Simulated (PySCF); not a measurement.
C5H5N, charge +1, doublet, geometry from GFN2-xTB (a state made from the parent by changing its charge; the spin is typed, not shown lowest). Base run: CAMB3LYP/STO-3G (PySCF).

Here is a job for PySCF.
```python
from pyscf import gto, scf, dft

mol = gto.M(
    atom='''
C    -0.44127259    1.25885417    0.04128929
C    -1.34713651    0.23476813   -0.15761661
C    -0.83943962   -1.07087653   -0.19390255
N     0.43131344   -1.23044291   -0.04035742
C     1.32782964   -0.32239336    0.14820455
C     0.90937434    1.01407157    0.19857743
H    -0.80051802    2.28370282    0.07490340
H    -2.40856432    0.39067044   -0.28409065
H    -1.47743455   -1.93292137   -0.34505876
H     2.36712568   -0.60517282    0.26181154
H     1.64406551    1.79027743    0.35562378
''',
    basis='sto-3g',
    charge=1,
    spin=1,
    verbose=5,
)

mf = dft.UKS(mol)
mf.xc = 'camb3lyp'
mf.kernel()
```

Each row names what was changed in the base input (with any setting that the change needs).

```
change                                                           ΔE vs base (kcal/mol)  <S^2>  SCF cycles        outcome
---------------------------------------------------------------  ---------------------  -----  ----------  -------------
base                                                                             0.000  0.759          13      converged
charge = 3; multiplicity = 2                                                         -      -          50  not converged
charge = 2; multiplicity = 1                                                     403.5  0.000          11      converged
charge = 0; multiplicity = 1                                                    -164.0  0.000           9      converged
charge = 2; multiplicity = 3; reference = restricted open-shell                  366.0  2.000          10      converged
charge = 1; multiplicity = 6; reference = restricted open-shell                  223.2  8.750          11      converged
charge = 2; multiplicity = 3                                                         …      …          12      converged
charge = 1; multiplicity = 6                                                         …      …          12      converged
reference = restricted open-shell                                                 0.64  0.750          10      converged
charge = 1; multiplicity = 4                                                     121.2  3.755          12      converged
```

Question: Fill in the missing entries.

Answer: 
- charge = 2; multiplicity = 3, ΔE vs base (kcal/mol): 364.1
- charge = 2; multiplicity = 3, <S^2>: 2.026
- charge = 1; multiplicity = 6, ΔE vs base (kcal/mol): 221.8
- charge = 1; multiplicity = 6, <S^2>: 8.756

Open shells are given as the SCF converged; they aren't shown to be the lowest states, and a large step between rows can be another state.

All states are at the same geometry, so the differences are vertical. Another spin state of an ion may lie lower. Anions depend strongly on diffuse functions, and one that lies above the neutral species isn't bound at this level. A row whose <S^2> is well above S(S+1) is a mixture of spin states.
